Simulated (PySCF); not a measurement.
## Excitation energies in several basis sets

tert-pentyl-alcohol, C5H12O.
SMILES with atom numbers: `[CH3:1][CH2:2][C:3]([CH3:4])([CH3:5])[OH:6]` (hydrogens: H7, H8, H9 on C1; H10, H11 on C2; H12, H13, H14 on C4; H15, H16, H17 on C5; H18 on O6)

TDDFT with PBE0 (PySCF), vertical singlets, core orbitals frozen in the response, spherical d and f functions. Isolated species at its PBE0-D3(BJ)/def2-SVP geometry (one conformer only).

Q: Compare 6-31G*, 6-31+G*, def2-SVP, aug-cc-pVDZ and def2-TZVP for this molecule.

A: 

| basis | functions | diffuse | S1 (eV) | S2 (eV) | S3 (eV) | S4 (eV) | S5 (eV) | LUMO (eV) | α (au) |
| --- | --- | --- | --- | --- | --- | --- | --- | --- | --- |
| 6-31G* | 108 | no | 7.84 | 9.34 | 9.41 | 9.54 | 9.98 | 2.12 | 57.1 |
| 6-31+G* | 132 | yes | 6.68 | 7.60 | 7.72 | 7.88 | 7.98 | 0.24 | 64.2 |
| def2-SVP | 144 | no | 7.45 | 8.78 | 8.85 | 9.07 | 9.20 | 1.40 | 59.5 |
| aug-cc-pVDZ | 246 | yes | 6.42 | 7.18 | 7.30 | 7.42 | 7.64 | -0.19 | 69.7 |
| def2-TZVP | 258 | no | 7.09 | 8.35 | 8.41 | 8.64 | 8.79 | 0.80 | 66.6 |

States are compared by their number. Against the largest diffuse basis here (aug-cc-pVDZ, itself not a converged limit), sets without diffuse functions differ by up to 1.42 eV in S1 and 2.34 eV in S5; the smaller diffuse sets differ by up to 0.26 and 0.34 eV. State by state, the largest deviation of a set without diffuse functions is S1 1.42, S2 2.16, S3 2.11, S4 2.12, S5 2.34 eV. The same number needn't mean the same state in each row. Against aug-cc-pVDZ the polarisability deviates by -18% in 6-31G*, -8% in 6-31+G*, -15% in def2-SVP, -4% in def2-TZVP. A single + in a Pople set puts diffuse functions on heavy atoms only.

Wall time of the runs with 18 atoms in the input: TDDFT PBE0/6-31+G*, 24 s; TDDFT PBE0/6-31G*, 24 s; TDDFT PBE0/def2-SVP, 32 s; TDDFT PBE0/aug-cc-pVDZ, 57 s; TDDFT PBE0/def2-TZVP, 65 s. They ran on one thread (processor not recorded). This isn't a like-for-like benchmark.
